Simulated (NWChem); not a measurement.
# Basis-set convergence for acetic acid (C₂H₄O₂)

SMILES: C(C)(=O)O
```xyz
8

C      1.3546     0.3530     0.0000
C     -0.0705    -0.1387     0.0000
O     -0.9505     0.8870     0.0000
O     -0.4212    -1.2915     0.0000
H      2.0395    -0.5027     0.0000
H      1.5337     0.9818    -0.8857
H      1.5337     0.9818     0.8857
H     -1.8381     0.4890     0.0000
```
Charge 0, spin multiplicity 1.

All runs are NWChem calculations. Structure: optimised with B3LYP/def2-SVP, a minimum by its harmonic frequencies. It is one conformer; others weren't searched.

Quantity: LUMO energy at the level PBE0.

The Pople sets run with spherical d functions.

```
basis       functions  LUMO energy (eV)
----------  ---------  ----------------
3-21G              44              0.75
6-31G*             64              0.58
pcseg-1            76              0.24
cc-pVDZ            76              0.56
6-31+G*            80              0.12
6-311++G**        116             -0.14
def2-SVPD         118             -0.03
pcseg-2           176              0.10
cc-pVTZ           176              0.27
def2-TZVPD        190              0.03
```

Smallest basis within 0.1 eV of def2-TZVPD, the largest set run: 6-31+G*, with 80 functions against 190 and about 10 % of the time (also within reach: def2-SVPD, pcseg-2). def2-TZVPD isn't the basis-set limit itself, and a small set can land close by cancellation.

This LUMO lies above zero in the largest set, so its value hangs on the diffuse functions.
